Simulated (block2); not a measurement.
# DMRG/STO-3G run of H2O3 (trioxidane)

Aim: the vertical ionisation energy of H2O3 (trioxidane) at DMRG/STO-3G, from 2 runs. Input form: a Python script.

The calculation is run with block2 0.5.4.

3 further runs of the same task are left out: 3 set aside as unsound or not needed. Runs told in other sessions of the task aren't counted.

## Step 1: The system as given

The species is H2O3 (5 atoms), meant as a singlet with charge 0. As SMILES, `OOO`. The shape is that of a PBE0-D4/def2-TZVP optimisation. This is a higher conformer, about 11 kJ/mol above the lowest found by a separate search.

Bond lengths: O1–O2 1.403 Å, O2–O3 1.403 Å, O1–H4 0.968 Å, O3–H5 0.968 Å. Angles: O1–O2–O3 108.0°, O2–O1–H4 102.8°, O2–O3–H5 102.8°.

## Step 2: The energy at DMRG/STO-3G

dmrg.py

```python
import numpy as np
from pyscf import cc, dft, gto, mp, scf
from pyblock2._pyscf.ao2mo import integrals as itg
from pyblock2.driver.core import DMRGDriver, SymmetryTypes

geom = """
O     -0.968320    -0.699970    -0.146130
O     -0.133650    -0.043580     0.770240
O      1.173090    -0.066850     0.261080
H     -1.310410     0.028200    -0.685190
H      1.239280     0.782200    -0.199990
"""
mol = gto.M(
    atom=geom,
    basis="sto-3g",
    spin=0,
    verbose=3,
    max_memory=2000,
)
print("nao = %d" % (mol.nao))
mf = scf.UHF(mol)
mf.conv_tol = 1e-10
mf.max_cycle = 200
mf.kernel()
if not mf.converged:
    mf = mf.newton().run(mf.mo_coeff, mf.mo_occ)
# make sure the determinant is stable
for _ in range(5):
    mo, _, ok, _ = mf.stability(return_status=True)
    if ok:
        break
    mf.kernel(mf.make_rdm1(mo, mf.mo_occ))
print(f"E(SCF) = {mf.e_tot:.10f}")
print(f"reference S^2 = {mf.spin_square()[0]:.4f}")
# MP2, CCSD and CCSD(T) with the same frozen core
ref = mf
pt = mp.MP2(ref, frozen=3).run()
mycc = cc.CCSD(ref, frozen=3)
mycc.max_cycle = 150
mycc.kernel()
print("E(MP2) = %.10f" % (pt.e_tot))
if mycc.converged:
    print("CCSD total energy = %.10f" % (mycc.e_tot))
    print(f"CCSD(T) total energy = {mycc.e_tot + mycc.ccsd_t():.10f}")
# a few density functionals on the same geometry and basis
ks = dft.UKS(mol, xc="m06l").set(conv_tol=1e-9, verbose=3).run(mf.make_rdm1())
if ks.converged:
    print(f"E(M06-L) = {ks.e_tot:.8f}")
ks = dft.UKS(mol, xc="m062x").set(conv_tol=1e-9, verbose=3).run(mf.make_rdm1())
if ks.converged:
    print("E(M06-2X) = %.8f" % (ks.e_tot))
ks = dft.UKS(mol, xc="b3lyp").set(conv_tol=1e-9, verbose=3).run(mf.make_rdm1())
if ks.converged:
    print("E(B3LYP) = %.8f" % (ks.e_tot))
ks = dft.UKS(mol, xc="wb97x").set(conv_tol=1e-9, verbose=3).run(mf.make_rdm1())
if ks.converged:
    print(f"E(wB97X) = {ks.e_tot:.8f}")
ks = dft.UKS(mol, xc="tpssh").set(conv_tol=1e-9, verbose=3).run(mf.make_rdm1())
if ks.converged:
    print("E(TPSSh) = %.8f" % (ks.e_tot))
ncas, n_elec, spin, ecore, h1e, g2e, orb_sym = itg.get_uhf_integrals(mf, ncore=3, ncas=14, pg_symm=False, g2e_symm=8)
driver = DMRGDriver(scratch="./tmp", symm_type=SymmetryTypes.SZ, stack_mem=1500 << 20, n_threads=1)
driver.initialize_system(n_sites=ncas, n_elec=n_elec, spin=spin, orb_sym=orb_sym)
mpo = driver.get_qc_mpo(h1e=h1e, g2e=g2e, ecore=ecore, iprint=0)
ket = driver.get_random_mps(tag="GS", bond_dim=37, nroots=1)
bond_dims = [37] * 4 + [75] * 3 + [112] * 3 + [150] * 2
noises = [0.001] * 4 + [0.0001] * 3 + [0.0001] * 3 + [1e-05] * 2 + [0]
thrds = [1e-07] * 12
e = driver.dmrg(mpo, ket, n_sweeps=18, tol=1e-06, bond_dims=bond_dims, noises=noises, thrds=thrds, iprint=1)
ms, dws, es = driver.get_dmrg_results()
print("DW = %.3e" % (dws[-1]))
print("total energy = %.10f" % (e))
dm1 = driver.get_1pdm(ket)
print("natural occupations =", np.round(np.concatenate([np.linalg.eigvalsh(x)[::-1] for x in dm1]), 5).tolist())
print("orbital entropies =", np.round(driver.get_orbital_entropies(ket, orb_type=1), 4).tolist())
print(f"max block entropy = {max(driver.get_bipartite_entanglement(ket)):.4f}")
```

Launch:

```bash
$ python dmrg.py
```

The log of the run:

```text
nao = 17
converged SCF energy = -222.573097785403  <S^2> = 3.5688785e-11  2S+1 = 1
<class 'pyscf.scf.uhf.UHF'> wavefunction is stable in the internal stability analysis
E(SCF) = -222.5730977854
reference S^2 = 0.0000
E(UMP2) = -222.689877092073  E_corr = -0.11677930666949
E(SCS-UMP2) = -222.703364624413  E_corr = -0.130266839009792
E(UCCSD) = -222.7306512803073  E_corr = -0.1575534949038642
E(MP2) = -222.6898770921
CCSD total energy = -222.7306512803
UCCSD(T) correction = -0.00169681725657673
CCSD(T) total energy = -222.7323480976
converged SCF energy = -223.562427554344  <S^2> = 5.3290705e-15  2S+1 = 1
E(M06-L) = -223.56242755
converged SCF energy = -223.588145801552  <S^2> = 1.0658141e-14  2S+1 = 1
E(M06-2X) = -223.58814580
converged SCF energy = -223.580062698407  <S^2> = 5.3290705e-15  2S+1 = 1
E(B3LYP) = -223.58006270
converged SCF energy = -223.566166824793  <S^2> = 2.4868996e-14  2S+1 = 1
E(wB97X) = -223.56616682
converged SCF energy = -223.632588528116  <S^2> = 5.3290705e-15  2S+1 = 1
E(TPSSh) = -223.63258853

Sweep =    0 | Direction =  forward | Bond dimension =   37 | Noise =  1.00e-03 | Dav threshold =  1.00e-07
Time elapsed =      1.560 | E =    -222.6379642019 | DW = 1.17070e-04

Sweep =    1 | Direction = backward | Bond dimension =   37 | Noise =  1.00e-03 | Dav threshold =  1.00e-07
Time elapsed =      2.267 | E =    -222.7198344493 | DE = -8.19e-02 | DW = 3.51076e-04

Sweep =    2 | Direction =  forward | Bond dimension =   37 | Noise =  1.00e-03 | Dav threshold =  1.00e-07
Time elapsed =      3.020 | E =    -222.7227214729 | DE = -2.89e-03 | DW = 4.00843e-04

Sweep =    3 | Direction = backward | Bond dimension =   37 | Noise =  1.00e-03 | Dav threshold =  1.00e-07
Time elapsed =      3.957 | E =    -222.7231586822 | DE = -4.37e-04 | DW = 3.77740e-04

Sweep =    4 | Direction =  forward | Bond dimension =   75 | Noise =  1.00e-04 | Dav threshold =  1.00e-07
Time elapsed =      5.341 | E =    -222.7246321541 | DE = -1.47e-03 | DW = 2.52727e-05

Sweep =    5 | Direction = backward | Bond dimension =   75 | Noise =  1.00e-04 | Dav threshold =  1.00e-07
Time elapsed =      7.750 | E =    -222.7282663157 | DE = -3.63e-03 | DW = 7.82455e-05

Sweep =    6 | Direction =  forward | Bond dimension =   75 | Noise =  1.00e-04 | Dav threshold =  1.00e-07
Time elapsed =      9.622 | E =    -222.7288434694 | DE = -5.77e-04 | DW = 1.03277e-04

Sweep =    7 | Direction = backward | Bond dimension =  112 | Noise =  1.00e-04 | Dav threshold =  1.00e-07
Time elapsed =     11.660 | E =    -222.7307170875 | DE = -1.87e-03 | DW = 4.63933e-05

Sweep =    8 | Direction =  forward | Bond dimension =  112 | Noise =  1.00e-04 | Dav threshold =  1.00e-07
Time elapsed =     14.034 | E =    -222.7312761822 | DE = -5.59e-04 | DW = 7.28970e-05

Sweep =    9 | Direction = backward | Bond dimension =  112 | Noise =  1.00e-04 | Dav threshold =  1.00e-07
Time elapsed =     16.596 | E =    -222.7313195607 | DE = -4.34e-05 | DW = 8.11409e-05

Sweep =   10 | Direction =  forward | Bond dimension =  150 | Noise =  1.00e-05 | Dav threshold =  1.00e-07
Time elapsed =     19.428 | E =    -222.7316879008 | DE = -3.68e-04 | DW = 3.80106e-05

Sweep =   11 | Direction = backward | Bond dimension =  150 | Noise =  1.00e-05 | Dav threshold =  1.00e-07
Time elapsed =     23.070 | E =    -222.7318805858 | DE = -1.93e-04 | DW = 4.99674e-05

Sweep =   12 | Direction =  forward | Bond dimension =  150 | Noise =  0.00e+00 | Dav threshold =  1.00e-07
Time elapsed =     26.957 | E =    -222.7320683231 | DE = -1.88e-04 | DW = 5.35692e-05

Sweep =   13 | Direction = backward | Bond dimension =  150 | Noise =  0.00e+00 | Dav threshold =  1.00e-07
Time elapsed =     30.117 | E =    -222.7320696851 | DE = -1.36e-06 | DW = 5.37651e-05

Sweep =   14 | Direction =  forward | Bond dimension =  150 | Noise =  0.00e+00 | Dav threshold =  1.00e-07
Time elapsed =     33.231 | E =    -222.7321765095 | DE = -1.07e-04 | DW = 5.46301e-05

Sweep =   15 | Direction = backward | Bond dimension =  150 | Noise =  0.00e+00 | Dav threshold =  1.00e-07
Time elapsed =     36.379 | E =    -222.7321768551 | DE = -3.46e-07 | DW = 5.44869e-05

DW = 5.449e-05
total energy = -222.7321768551
natural occupations = [0.99924, 0.99884, 0.99875, 0.9983, 0.99754, 0.99662, 0.98668, 0.98658, 0.97053, 0.96995, 0.03617, 0.03183, 0.01489, 0.01408, 0.99924, 0.99884, 0.99875, 0.9983, 0.99753, 0.99661, 0.98668, 0.98658, 0.97053, 0.96995, 0.03617, 0.03184, 0.01489, 0.01408]
orbital entropies = [0.0448, 0.0551, 0.059, 0.088, 0.1869, 0.1138, 0.1436, 0.0885, 0.1135, 0.134, 0.2709, 0.2438, 0.1465, 0.1459]
max block entropy = 0.5754
```

It took 50 s on 1 thread of Intel Xeon Platinum 8488C (Sapphire Rapids), shared host; peak memory 0.46 GiB.

## Step 3: The doublet cation: a single-point energy at DMRG/STO-3G

mol.xyz

```xyz
5
H2O3
O     -0.968320    -0.699970    -0.146130
O     -0.133650    -0.043580     0.770240
O      1.173090    -0.066850     0.261080
H     -1.310410     0.028200    -0.685190
H      1.239280     0.782200    -0.199990
```

job.py

```python
import numpy as np
from pyscf import cc, dft, gto, mp, scf
from pyblock2._pyscf.ao2mo import integrals as itg
from pyblock2.driver.core import DMRGDriver, SymmetryTypes
from scipy.stats import linregress

geom = "mol.xyz"
mol = gto.M(
    atom=geom,
    basis="sto-3g",
    charge=1,
    spin=1,
    verbose=4,
    max_memory=2000,
)
print("nao = %d" % (mol.nao))
mf = scf.UHF(mol)
mf.conv_tol = 1e-10
mf.max_cycle = 200
mf.kernel()
if not mf.converged:
    mf = mf.newton().run(mf.mo_coeff, mf.mo_occ)
# make sure the determinant is stable
for _ in range(5):
    mo, _, ok, _ = mf.stability(return_status=True)
    if ok:
        break
    mf.kernel(mf.make_rdm1(mo, mf.mo_occ))
print(f"E(HF) = {mf.e_tot:.10f}")
print("<S^2> of the reference = %.4f" % (mf.spin_square()[0]))
# MP2, CCSD and CCSD(T) with the same frozen core
ref = mf
pt = mp.MP2(ref, frozen=3).run()
mycc = cc.CCSD(ref, frozen=3)
mycc.max_cycle = 150
mycc.kernel()
print("MP2 total energy = %.10f" % (pt.e_tot))
if mycc.converged:
    print("E(CCSD) = %.10f" % (mycc.e_tot))
    print("E(CCSD(T)) = %.10f" % (mycc.e_tot + mycc.ccsd_t()))
# a few density functionals on the same geometry and basis
ks = dft.UKS(mol, xc="m06l").set(conv_tol=1e-9, verbose=3).run(mf.make_rdm1())
if ks.converged:
    print(f"E(M06-L) = {ks.e_tot:.8f}")
ks = dft.UKS(mol, xc="m062x").set(conv_tol=1e-9, verbose=3).run(mf.make_rdm1())
if ks.converged:
    print(f"E(M06-2X) = {ks.e_tot:.8f}")
ks = dft.UKS(mol, xc="b3lyp").set(conv_tol=1e-9, verbose=3).run(mf.make_rdm1())
if ks.converged:
    print("E(B3LYP) = %.8f" % (ks.e_tot))
ks = dft.UKS(mol, xc="wb97x").set(conv_tol=1e-9, verbose=3).run(mf.make_rdm1())
if ks.converged:
    print("E(wB97X) = %.8f" % (ks.e_tot))
ks = dft.UKS(mol, xc="tpssh").set(conv_tol=1e-9, verbose=3).run(mf.make_rdm1())
if ks.converged:
    print(f"E(TPSSh) = {ks.e_tot:.8f}")
ncas, n_elec, spin, ecore, h1e, g2e, orb_sym = itg.get_uhf_integrals(mf, ncore=3, ncas=14, pg_symm=False, g2e_symm=8)
dmrg = DMRGDriver(scratch="./tmp", symm_type=SymmetryTypes.SZ, stack_mem=1500 << 20, n_threads=1)
dmrg.initialize_system(n_sites=ncas, n_elec=n_elec, spin=spin, orb_sym=orb_sym)
mpo = dmrg.get_qc_mpo(h1e=h1e, g2e=g2e, ecore=ecore, iprint=0)
psi = dmrg.get_random_mps(tag="GS", bond_dim=75, nroots=1)
bond_dims = [75] * 3 + [150] * 4 + [225] * 4 + [300] * 4
noises = [0.001] * 3 + [0.0001] * 4 + [0.0001] * 4 + [1e-05] * 4 + [0]
thrds = [1e-08] * 15
e = dmrg.dmrg(mpo, psi, n_sweeps=21, tol=1e-06, bond_dims=bond_dims, noises=noises, thrds=thrds, iprint=1)
ms, dws, es = dmrg.get_dmrg_results()
print("max discarded weight = %.3e" % (dws[-1]))
print("E(final) = %.10f" % (e))
dm1 = dmrg.get_1pdm(psi)
print("occupation numbers =", np.round(np.concatenate([np.linalg.eigvalsh(x)[::-1] for x in dm1]), 5).tolist())
print("orbital entropies =", np.round(dmrg.get_orbital_entropies(psi, orb_type=1), 4).tolist())
print(f"largest bipartite entropy = {max(dmrg.get_bipartite_entanglement(psi)):.4f}")
# extrapolation to zero discarded weight
psi = dmrg.adjust_mps(psi, dot=2)[0]
back = [180, 150, 120, 90]
dmrg.dmrg(mpo, psi, n_sweeps=4 * len(back), tol=0, bond_dims=[m for m in back for _ in range(4)], noises=[0] * (4 * len(back)), thrds=[1e-9] * (4 * len(back)), iprint=1)
ms, dws, es = dmrg.get_dmrg_results()
ms, dws, es = ms[3::4], dws[3::4], np.array(es)[3::4, 0]
fit = linregress(dws, es)
print("bond dimensions =", np.round(ms, 1).tolist())
print("DW(M) =", np.round(dws, 12).tolist())
print("E(M) =", np.round(es, 9).tolist())
print(f"E(DW -> 0) = {fit.intercept:.8f}")
print("error estimate = %.3e" % (abs(fit.intercept - es.min()) / 5))
```

Launch:

```bash
$ python job.py
```

The log of the run:

```text
[INPUT] verbose = 4
[INPUT] num. atoms = 5
[INPUT] num. electrons = 25
[INPUT] charge = 1
[INPUT] spin (= nelec alpha-beta = 2S) = 1
[INPUT] symmetry False subgroup None
[INPUT] Mole.unit = angstrom
[INPUT] Symbol           X                Y                Z      unit          X                Y                Z       unit  Magmom
[INPUT]  1 O     -0.968320000000  -0.699970000000  -0.146130000000 AA   -1.829859600939  -1.322751595412  -0.276145678583 Bohr   0.0
[INPUT]  2 O     -0.133650000000  -0.043580000000   0.770240000000 AA   -0.252561896548  -0.082354264509   1.455542650185 Bohr   0.0
[INPUT]  3 O      1.173090000000  -0.066850000000   0.261080000000 AA    2.216818819466  -0.126328191427   0.493369696601 Bohr   0.0
[INPUT]  4 H     -1.310410000000   0.028200000000  -0.685190000000 AA   -2.476316010891   0.053290276713  -1.294821443291 Bohr   0.0
[INPUT]  5 H      1.239280000000   0.782200000000  -0.199990000000 AA    2.341899791651   1.478143774635  -0.377926327652 Bohr   0.0

nuclear repulsion = 79.855181698078
number of shells = 11
number of NR pGTOs = 51
number of NR cGTOs = 17
basis = sto-3g
ecp = {}
CPU time:         1.35
nao = 17

******** <class 'pyscf.scf.uhf.UHF'> ********
method = UHF
initial guess = minao
damping factor = 0
level_shift factor = 0
DIIS = <class 'pyscf.scf.diis.CDIIS'>
diis_start_cycle = 1
diis_space = 8
diis_damp = 0
SCF conv_tol = 1e-10
SCF conv_tol_grad = None
SCF max_cycles = 200
direct_scf = True
direct_scf_tol = 1e-13
chkfile to save SCF result = tmp0relrwbi
max_memory 2000 MB (current use 131 MB)
number electrons alpha = 13  beta = 12
Set gradient conv threshold to 1e-05
init E= -222.626797996662
[... the frontier-level lines of each cycle are left out ...]

[... 100 lines left out ...]
Init t2, MP2 energy = -0.115628049411975
[... 34 lines left out ...]
MP2 total energy = -222.3941496384
[... 15 lines left out ...]
[... 3 lines left out ...]
[... 3 lines left out ...]
[... 3 lines left out ...]
[... 3 lines left out ...]
[... 1 line left out ...]
SCF not converged.
SCF energy = -223.240376411414 after 50 cycles  <S^2> = 0.75117741  2S+1 = 2.0011771
[... 20 lines left out ...]
converged SCF energy = -223.264548426017  <S^2> = 0.75346519  2S+1 = 2.0034622
[... 21 lines left out ...]
converged SCF energy = -223.324459438475  <S^2> = 0.75431491  2S+1 = 2.0043103
[... 63 lines left out ...]
E(final) = -222.4490477198
[... 16 lines left out ...]
Sweep =    4 | Direction =  forward | Bond dimension =  150 | Noise =  0.00e+00 | Dav threshold =  1.00e-09
Time elapsed =     40.076 | E =    -222.4475873684 | DE = 3.26e-04 | DW = 1.83702e-04

Sweep =    5 | Direction = backward | Bond dimension =  150 | Noise =  0.00e+00 | Dav threshold =  1.00e-09
Time elapsed =     45.082 | E =    -222.4471376589 | DE = 4.50e-04 | DW = 1.78571e-04

Sweep =    6 | Direction =  forward | Bond dimension =  150 | Noise =  0.00e+00 | Dav threshold =  1.00e-09
Time elapsed =     50.981 | E =    -222.4471809738 | DE = -4.33e-05 | DW = 1.66964e-04

Sweep =    7 | Direction = backward | Bond dimension =  150 | Noise =  0.00e+00 | Dav threshold =  1.00e-09
Time elapsed =     55.867 | E =    -222.4471804653 | DE = 5.08e-07 | DW = 1.66740e-04

Sweep =    8 | Direction =  forward | Bond dimension =  120 | Noise =  0.00e+00 | Dav threshold =  1.00e-09
Time elapsed =     59.913 | E =    -222.4467565252 | DE = 4.24e-04 | DW = 2.64238e-04

Sweep =    9 | Direction = backward | Bond dimension =  120 | Noise =  0.00e+00 | Dav threshold =  1.00e-09
Time elapsed =     63.276 | E =    -222.4458093909 | DE = 9.47e-04 | DW = 2.50873e-04

Sweep =   10 | Direction =  forward | Bond dimension =  120 | Noise =  0.00e+00 | Dav threshold =  1.00e-09
Time elapsed =     66.683 | E =    -222.4459401392 | DE = -1.31e-04 | DW = 2.26569e-04

Sweep =   11 | Direction = backward | Bond dimension =  120 | Noise =  0.00e+00 | Dav threshold =  1.00e-09
Time elapsed =     70.296 | E =    -222.4459402369 | DE = -9.77e-08 | DW = 2.26461e-04

Sweep =   12 | Direction =  forward | Bond dimension =   90 | Noise =  0.00e+00 | Dav threshold =  1.00e-09
Time elapsed =     72.995 | E =    -222.4453851085 | DE = 5.55e-04 | DW = 4.10944e-04

Sweep =   13 | Direction = backward | Bond dimension =   90 | Noise =  0.00e+00 | Dav threshold =  1.00e-09
Time elapsed =     75.942 | E =    -222.4436086569 | DE = 1.78e-03 | DW = 3.26880e-04

Sweep =   14 | Direction =  forward | Bond dimension =   90 | Noise =  0.00e+00 | Dav threshold =  1.00e-09
Time elapsed =     78.795 | E =    -222.4437846953 | DE = -1.76e-04 | DW = 2.91534e-04

Sweep =   15 | Direction = backward | Bond dimension =   90 | Noise =  0.00e+00 | Dav threshold =  1.00e-09
Time elapsed =     81.990 | E =    -222.4437859263 | DE = -1.23e-06 | DW = 2.91475e-04

bond dimensions = [180, 150, 120, 90]
DW(M) = [0.000125367169, 0.000166739857, 0.000226460641, 0.000291474503]
E(M) = [-222.447912968, -222.447180465, -222.445940237, -222.443785926]
E(DW -> 0) = -222.45120624
error estimate = 6.587e-04
```

Run time: 4.8 min. Hardware: 1 thread of Intel Xeon Platinum 8488C (Sapphire Rapids), shared host; peak memory 0.95 GiB.

## Step 4: Outcome

At DMRG/STO-3G, 3 core orbitals frozen:

```
                                          quantity          value
                  run 1, DMRG/STO-3G: total energy  -222.73218 Eh
                      doublet cation: total energy  -222.44905 Eh
vertical ionisation energy (to the doublet cation)       7.704 eV
```

What this shows: Removing an electron at fixed nuclei costs 7.70 eV (178 kcal/mol). In a minimal basis such a difference can be off by several eV, whatever the method.
